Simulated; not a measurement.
# One shape, several levels: doublet PH+

Wanted: a comparison of 5 runs (U-wB97M-V/cc-pVTZ, UBLYP/cc-pVTZ, UPBE0/cc-pVTZ, RPA@PBE0/cc-pVTZ, UMP2/cc-pVTZ) of doublet PH+. 

Program for the calculation: unnamed code.

30 further runs of the same task are left out: 30 set aside as unsound or not needed.

### 1 The structure to begin with

PH+: 2 atoms, total charge +1, spin state doublet. SMILES of the parent species: `[PH]`. Geometry: relaxed at PBE0-D4/def2-TZVP. That shape belongs to the parent species and isn't relaxed for this state.

Bond lengths: P1–H2 1.428 Å.

### 2 A single-point energy at U-wB97M-V/cc-pVTZ (run 1)

molecule.yaml

```yaml
crystal:
  periodic: [false, false, false]
  atoms:
    - {symbol: P, position_ang: [-0.000000, -0.000000, -0.014610]}
    - {symbol: H, position_ang: [0.000000, 0.000000, 1.413680]}
basis:
  gaussian: {orbitals: cc-pVTZ}
total_charge: 1
magnetization: {spin_polarized: true, initial_magnetization: 1}
hamiltonian: {xc: {name: wB97M-V}}
accuracy: high
output: {orbitals: {seedname: orbitals}}
```

On the command line:

```console
$ dft run molecule.yaml --threads 1 --pin off --max-ram 3480MiB --events-out events.jsonl --progress --plain --runs-dir runs
```

Output:

```text
Warning: RAYON_NUM_THREADS=1 ignored (pool sized by the plan → 1); use --threads N
Functional definition: wB97M-V
  name "wB97M-V"
  parameter omega = 0.3/bohr
  parameter cx = 0.15
  parameter cx01 = 1.007
  parameter cx10 = 0.259
  parameter css00 = 0.443
  parameter css04 = -1.437
  parameter css10 = -4.535
  parameter css20 = -3.390
  parameter css43 = 4.278
  parameter cos00 = 1.000
  parameter cos10 = 1.358
  parameter cos20 = 2.924
  parameter cos21 = -8.812
  parameter cos60 = -1.390
  parameter cos61 = 9.142
  parameter b = 6.0
  parameter c = 0.01
  gx(w, u) = 1 - cx + cx01*u + cx10*w
  gss(w, u) = css00 + css04*u^4 + css10*w + css20*w^2 + css43*w^4*u^3
  gos(w, u) = cos00 + cos10*w + (cos20 + cos21*u)*w^2 + (cos60 + cos61*u)*w^6
  exchange = spin_sum(e_x_unif_sr(omega)*gx(b97_w, b97_u_x)) + cx*exact_x_sr(omega) + exact_x_lr(omega)
  correlation = spin_sum(e_c_pw_mod_same_spin*gss(b97_w, b97_u_same))
      + integral(e_c_pw_mod_opposite_spin*gos(b97_w_opposite, b97_u_opposite)) + vv10(b, c)
622 factors; integrals over basis functions are off by at most 3.8e-9 eV
166 factors; integrals over basis functions are off by at most 2.3e-9 eV
mean field evaluation 1: about -9292.3834 eV, gradient 5.5e0 eV
mean field evaluation 2: about -9292.5195 eV, gradient 1.2e0 eV
mean field evaluation 4: about -9292.5263 eV, gradient 2.7e-1 eV
mean field evaluation 8: about -9292.5271 eV, gradient 4.1e-3 eV
mean field evaluation 16: about -9292.5271 eV, gradient 1.4e-6 eV
mean field -9292.52706333 eV, -341.4940708762 hartree, gradient 2.2e-8 eV, S^2 0.752200; 0 other end points of the search recorded, 0 dependent functions left out
reference -9292.52706602 eV, -341.4940709753 hartree; 8, 7 occupied and 40, 41 virtual orbitals, 622 factors
Total energy: -9292.52706602 eV, -341.4940709753 hartree
```

Run time: 8.1 s. Hardware: 1 thread of Arm Neoverse V2, shared host; peak memory 0.28 GiB.

### 3 The energy at UBLYP/cc-pVTZ (run 2)

molecule.yaml

```yaml
crystal:
  periodic: [false, false, false]
  atoms:
    - {symbol: P, position_ang: [-0.000000, -0.000000, -0.014610]}
    - {symbol: H, position_ang: [0.000000, 0.000000, 1.413680]}
basis:
  gaussian:
    orbitals: cc-pVTZ
total_charge: 1
magnetization:
  spin_polarized: true
  initial_magnetization: 1
hamiltonian:
  xc: {name: BLYP}
accuracy: high
output:
  orbitals: {seedname: orbitals}
```

On the command line:

```console
$ dft run molecule.yaml --threads 1 --pin off --max-ram 3480MiB --events-out events.jsonl --progress --plain --runs-dir runs
```

Output:

```text
Warning: RAYON_NUM_THREADS=1 ignored (pool sized by the plan → 1); use --threads N
Functional definition: BLYP
  name "BLYP"
  parameter beta = 0.0042
  parameter a = 0.04918
  parameter b = 0.132
  parameter c = 0.2533
  parameter d = 0.349
  exchange = b88_x(beta = beta)
  correlation = lyp_c(a = a, b = b, c = c, d = d)
622 factors; integrals over basis functions are off by at most 3.8e-9 eV
mean field evaluation 1: about -9292.4933 eV, gradient 1.1e1 eV
mean field evaluation 2: about -9293.0505 eV, gradient 6.0e0 eV
mean field evaluation 4: about -9293.2658 eV, gradient 4.3e-1 eV
mean field evaluation 8: about -9293.2644 eV, gradient 9.5e-4 eV
mean field evaluation 16: about -9293.2644 eV, gradient 3.1e-7 eV
mean field evaluation 32: about -9293.0589 eV, gradient 1.7e0 eV
mean field -9293.26440400 eV, -341.5211676460 hartree, gradient 2.5e-9 eV, S^2 0.753501; 4 other end points of the search recorded, 0 dependent functions left out
reference -9293.26443849 eV, -341.5211689134 hartree; 8, 7 occupied and 40, 41 virtual orbitals, 622 factors
Total energy: -9293.26443849 eV, -341.5211689134 hartree
```

Wall time 1.6 s (1 thread of Arm Neoverse V2, shared host); peak memory 0.1 GiB.

Runs 3 to 4 aren't shown in full; the table further down has their settings and results.

### 4 A single-point energy at UMP2/cc-pVTZ (run 5)

Changes to molecule.yaml since step 3:

```diff
@@ -12,6 +12,5 @@
   initial_magnetization: 1
-hamiltonian:
-  xc: {name: BLYP}
+correlation:
+  method: mp2
+  frozen_orbitals: {H: 0, P: 5}
 accuracy: high
-output:
-  orbitals: {seedname: orbitals}
```

On the command line:

```console
$ dft run molecule.yaml --threads 1 --pin off --max-ram 3480MiB --events-out events.jsonl --progress --plain --runs-dir runs
```

Output:

```text
Warning: RAYON_NUM_THREADS=1 ignored (pool sized by the plan → 1); use --threads N
Functional definition: HF
  name "HF"
  exchange = exact_x
  correlation = 0
622 factors; integrals over basis functions are off by at most 3.8e-9 eV
mean field evaluation 1: about -9277.1791 eV, gradient 6.0e0 eV
mean field evaluation 2: about -9277.1803 eV, gradient 6.0e0 eV
mean field evaluation 4: about -9277.5193 eV, gradient 5.3e-1 eV
mean field evaluation 8: about -9277.5240 eV, gradient 8.3e-4 eV
mean field evaluation 16: about -9277.5100 eV, gradient 4.9e-1 eV
mean field evaluation 32: about -9277.5240 eV, gradient 1.1e-3 eV
mean field evaluation 64: about -9277.5240 eV, gradient 2.6e-6 eV
mean field -9277.52440418 eV, -340.9427333217 hartree, gradient 7.4e-8 eV, S^2 0.793202; 6 other end points of the search recorded, 0 dependent functions left out
5 core orbitals not correlated: weight in the atoms' cores, before any rotation towards them, 1.000 or more for the frozen orbitals, at most 0.000 for the correlated occupied ones
reference -9277.52440418 eV, -340.9427333217 hartree; 3, 2 occupied and 40, 41 virtual orbitals, 622 factors
second order -2.41248915 eV of doubles, -0.00000000 eV of singles
Total energy: -9279.93689333 eV, -341.0313906627 hartree
```

Run time: 0.52 s. Hardware: 1 thread of Arm Neoverse V2, shared host.

### 5 The series

| run | level | frozen core orbitals | energy (Eh) | HOMO energy (eV) | LUMO energy (eV) | ⟨S²⟩ | wall time |
| --- | --- | --- | --- | --- | --- | --- | --- |
| 1 | U-wB97M-V/cc-pVTZ | – | -341.494071 | -17.76 | -10.71 | 0.752 | 8.1 s |
| 2 | UBLYP/cc-pVTZ | – | -341.521169 | -14.38 | -14.10 | 0.754 | 1.6 s |
| 3 | UPBE0/cc-pVTZ | – | -341.380697 | -15.95 | -13.11 | 0.756 | 1.3 s |
| 4 | RPA@PBE0/cc-pVTZ | 5 | -341.119851 | – | – | 0.756 | 1.7 s |
| 5 | UMP2/cc-pVTZ | 5 | -341.031391 | – | – | 0.793 | 0.52 s |

### 6 Summary of results

```
                                          quantity          value
                               run 5: total energy  -341.03139 Eh
run 5: correlation energy (5 core orbitals frozen)      -88.7 mEh
          run 5: ⟨S²⟩ of the reference determinant          0.793
```

What this shows: Totals of different functionals can't be ranked against each other. All runs together took 13 s, the longest 8.1 s.
